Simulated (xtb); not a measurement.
xtb input:

```bash
xtb mol.xyz --gfn 1 --opt tight --chrg 0 --uhf 0
```
mol.xyz:
```
3

S     -0.00000000    -0.00000000    -1.55270754
C      0.00000000     0.00000000     0.00000000
S      0.00000000     0.00000000     1.55270754
```

Predict the final energy.

-9.46146 Eh (GFN1-xTB).
